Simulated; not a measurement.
Rock-salt SrTe

These are PBEsol (PAW) values and carry that method's errors.

Settings: plane-wave cutoff 500 eV, 4×6×1 k mesh (along the axes of the cell as run), gaussian smearing 0.02 eV, scalar-relativistic PAW data made under PBE.

Cell: relaxed at this level.

```
Item                                  Value
--------------------------------  ---------
surface energy of the (110) face  0.64 J/m²
ionisation potential of the slab    4.17 eV
```

The slab of 16 atoms is relaxed and unreconstructed.

Spin–orbit coupling is not included.
